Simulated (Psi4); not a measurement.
# [C4H2]+ (SMILES C#C[C]=[CH+]): UM06-L/aug-cc-pVQZ (density fitting, sweep point 3)

Aim: the vertical ionisation energy of [C4H2]+ at UM06-L/aug-cc-pVQZ (density fitting, sweep point 3), from 2 runs. 

Program for the calculation: Psi4 1.11.

### 1 The molecule

[C4H2]+: 6 atoms, total charge +1, spin state doublet. SMILES: `C#C[C]=[CH+]`. Geometry: relaxed at GFN2-xTB.

Bond lengths: C1–C2 1.231 Å, C2–C3 1.334 Å, C3–C4 1.231 Å, C1–H5 1.065 Å, C4–H6 1.065 Å. Angles: C1–C2–C3 175.2°, C2–C3–C4 174.4°, C2–C1–H5 177.4°, C3–C4–H6 178.1°.

### 2 A single-point energy at UM06-L/aug-cc-pVQZ (density fitting, sweep point 3)

File c4h2.inp:

```
memory 1600 MB

molecule geom {
  1 2
  C      1.819810    -0.389410    -0.346970
  C      0.639370    -0.067610    -0.212330
  C     -0.643770     0.212280     0.021650
  C     -1.821170     0.395140     0.330330
  H      2.840800    -0.682740    -0.418180
  H     -2.835040     0.532340     0.625480
  symmetry c1
}

set basis aug-cc-pVQZ
set reference uks
set puream true
set scf_type df
set dft_radial_points 99
set dft_spherical_points 590
set maxiter 150

energy_value, wavefunction = energy("m06-l", return_wfn=True)
```

On the command line:

```bash
$ psi4 -i c4h2.inp -o c4h2.out -n 1
```

c4h2.out:

```text
[...]
  Running in c1 symmetry.
[...]
  Nuclear repulsion =   77.020939584956309
[...]
  Multiplicity = 2
[...]
  Nalpha       = 13
  Nbeta        = 12
[...]
    Number of basis functions: 412
[...]
   @DF-UKS iter   1:  -152.98840727833905   -3.47454e-01   1.50839e-03 ADIIS/DIIS
[...]
   @DF-UKS iter  11:  -153.17566315406114   -1.56189e-07   3.38044e-07 DIIS
[...]
   @S^2 Observed:                7.654146625E-01
[...]
    Orbital Energies [Eh]
    ---------------------
    Alpha Occupied:
       1A    -10.365047     2A    -10.365029     3A    -10.356723
       4A    -10.355969     5A     -1.044965     6A     -0.987897
       7A     -0.871158     8A     -0.753823     9A     -0.732165
      10A     -0.608062    11A     -0.591924    12A     -0.526142
      13A     -0.504320
    Alpha Virtual:
      14A     -0.333123    15A     -0.315039    16A     -0.164189
      17A     -0.143175    18A     -0.137232    19A     -0.135522
      20A     -0.126361    21A     -0.104994    22A     -0.098294
      23A     -0.096581    24A     -0.071883    25A     -0.060366
[...]
  @DF-UKS Final Energy:  -153.17566315406114
   => Energetics <=
    Nuclear Repulsion Energy =             77.0209395849563094
    One-Electron Energy =                -350.4874391561124298
    Two-Electron Energy =                 142.3008812015691831
    DFT Exchange-Correlation Energy =     -22.0100447844741893
    Empirical Dispersion Energy =           0.0000000000000000
    VV10 Nonlocal Energy =                  0.0000000000000000
    Total Energy =                       -153.1756631540611409
[...]
 Multipole Moments:
 ------------------------------------------------------------------------------------
     Multipole            Electronic (a.u.)      Nuclear  (a.u.)        Total (a.u.)
 ------------------------------------------------------------------------------------
 L = 1.  Multiply by 2.5417464519 to convert [e a0] to [Debye]
 Dipole X            :         -0.0050875            0.0077733            0.0026858
 Dipole Y            :          0.1325462           -0.2029699           -0.0704237
 Dipole Z            :         -0.1817494            0.2797673            0.0980179
 Magnitude           :                                                    0.1207238
[...]
```

It took 6.4 min on 1 thread of Intel Xeon Platinum 8375C at 2.90GHz (Ice Lake), shared host; peak memory 1.4 GiB.

### 3 Singlet [C4H2]2+, same level

File job.inp:

```
memory 1600 MB

molecule molecule1 {
  2 1
  C      1.819810    -0.389410    -0.346970
  C      0.639370    -0.067610    -0.212330
  C     -0.643770     0.212280     0.021650
  C     -1.821170     0.395140     0.330330
  H      2.840800    -0.682740    -0.418180
  H     -2.835040     0.532340     0.625480
  units angstrom
  symmetry c1
}

set basis aug-cc-pVQZ
set puream true
set scf_type df
set dft_radial_points 99
set dft_spherical_points 590

energy('m06-l')
```

On the command line:

```bash
$ psi4 -n 1 job.inp job.out
```

job.out:

```text
[...]
  Running in c1 symmetry.
[...]
  Nuclear repulsion =   77.020939584956309
[...]
  Multiplicity = 1
[...]
  Nalpha       = 12
  Nbeta        = 12
[...]
    Number of basis functions: 412
[...]
   @DF-RKS iter   1:  -152.44389436222303    1.97059e-01   1.07368e-03 ADIIS/DIIS
[...]
   @DF-RKS iter   9:  -152.52570882493984   -1.44966e-07   6.81175e-07 DIIS
[...]
    Orbital Energies [Eh]
    ---------------------
    Doubly Occupied:
       1A    -10.675069     2A    -10.675035     3A    -10.652299
       4A    -10.651562     5A     -1.326027     6A     -1.271777
       7A     -1.145757     8A     -1.009070     9A     -0.995542
      10A     -0.866046    11A     -0.862753    12A     -0.773643
[...]
  @DF-RKS Final Energy:  -152.52570882493984
   => Energetics <=
    Nuclear Repulsion Energy =             77.0209395849563094
    One-Electron Energy =                -343.0714045947892714
    Two-Electron Energy =                 135.1865681151140279
    DFT Exchange-Correlation Energy =     -21.6618119302208889
    Empirical Dispersion Energy =           0.0000000000000000
    VV10 Nonlocal Energy =                  0.0000000000000000
    Total Energy =                       -152.5257088249398407
[...]
 Multipole Moments:
 ------------------------------------------------------------------------------------
     Multipole            Electronic (a.u.)      Nuclear  (a.u.)        Total (a.u.)
 ------------------------------------------------------------------------------------
 L = 1.  Multiply by 2.5417464519 to convert [e a0] to [Debye]
 Dipole X            :         -0.0046840            0.0077733            0.0030893
 Dipole Y            :          0.1210677           -0.2029699           -0.0819021
 Dipole Z            :         -0.1676902            0.2797673            0.1120771
 Magnitude           :                                                    0.1388480
[...]
```

It took 3.4 min on 1 thread of Intel Xeon Platinum 8375C at 2.90GHz (Ice Lake), shared host; peak memory 1.4 GiB.

### 4 Summary of results

At UM06-L/aug-cc-pVQZ (density fitting, sweep point 3):

| quantity | value |
| --- | --- |
| doublet [C4H2]+: total energy | -153.17566 Eh |
| doublet [C4H2]+: HOMO energy (highest over α and β) | -13.41 eV |
| doublet [C4H2]+: LUMO energy (lowest over α and β) | -12.66 eV |
| doublet [C4H2]+: ⟨S²⟩ | 0.765 |
| singlet [C4H2]2+: total energy | -152.52571 Eh |
| singlet [C4H2]2+: HOMO energy | -21.05 eV |
| singlet [C4H2]2+: LUMO energy | -20.96 eV |
| singlet [C4H2]2+: HOMO–LUMO gap | 0.09 eV |
| vertical ionisation energy (to the singlet dication) | 17.686 eV |

What this shows: Removing an electron at fixed nuclei costs 17.69 eV (408 kcal/mol). Only the singlet of the ionised species was computed; a triplet could lie lower.
